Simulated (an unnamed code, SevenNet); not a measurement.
For 1T (CdI2-type) TaS2 (undistorted form, which takes a superstructure on cooling), the machine-learned potential SevenNet-l3i5 (trained on PBE and PBE+U data) gives:

```
Property              Value
------------------  -------
lattice constant a  3.376 Å
c axis length       6.715 Å
```

**Question.** What does PBEsol (PAW; the unnamed code) give for the same quantities?

**Answer.** 
- lattice constant a: 3.320 Å (falls by 1.7 %)
- lattice parameter c: 5.942 Å (decreases by 12 %)

Changes are worked out from the printed values.

Unless a cell is named, each level is at its own relaxed cell (SevenNet-l3i5 22.10, PBEsol 18.90 Å³/atom).

Levels without +SOC leave out spin–orbit coupling, which shifts energies and cells of such heavy elements.

Caveats: neither PBEsol nor the PBE data behind SevenNet-l3i5 has a dispersion term, which matters for the spacing of layers; both cells hold the same 1T layers, and the longer c of SevenNet-l3i5 is a wider gap between them. The unnamed code's density-functional and Hartree–Fock values are scalar-relativistic unless marked +SOC, with PAW data made under PBE.
